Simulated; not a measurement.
Input (wB97X-V/def2-TZVP):

Input:
```yaml
crystal:
  periodic: [false, false, false]
  atoms:
    - {symbol: S, position_ang: [0.00184013, 0.00030176, 0.10309296]}
    - {symbol: H, position_ang: [-0.00752722, 0.96781232, -0.82771199]}
    - {symbol: H, position_ang: [-0.02191490, -0.97264043, -0.82177540]}
basis:
  gaussian:
    orbitals: def2-TZVP
hamiltonian:
  xc: {name: wB97X-V}
relax: {f_tol: 0.003, max_steps: 100}
```

End of the output:

```
relax step   3: F+E_penalty+E_count = -10866.63219105 eV  Δ(F+E_penalty+E_count) = -6.224e-5 eV  max|allowed force component| = 1.691e-3 eV/Å  Δτ_max = 0.0012 Å  (22 SCF iters, accepted)
integrals: 0.01 GiB planned
359 factors; their error is unknown
integrals: 0.04 GiB planned
100 factors; integrals over basis functions are off by at most 7.5e-6 eV
mean field: 0.12 GiB planned
mean field evaluation 32: about -10866.5432 eV, gradient 6.2e0 eV
mean field -10866.63219105 eV, -399.3413673532 hartree, gradient 1.9e-5 eV, S^2 0.000000; 1 other end points of the search recorded, 0 dependent functions left out
the calculation of the forces begins
reference -10866.63218989 eV, -399.3413673107 hartree; 9, 9 occupied and 40, 40 virtual orbitals, 359 factors
Total energy: -10866.63218989 eV, -399.3413673107 hartree
Atom 0 at     0.001791     0.000294     0.100337 Å, force    -0.000002    -0.000000    -0.000133 eV/Å
Atom 1 at    -0.007515     0.966174    -0.826329 Å, force     0.000014     0.001691     0.000061 eV/Å
Atom 2 at    -0.021878    -0.970994    -0.820402 Å, force    -0.000011    -0.001690     0.000072 eV/Å
Dipole moment:    -0.004345    -0.000712    -0.243406 e Å
```
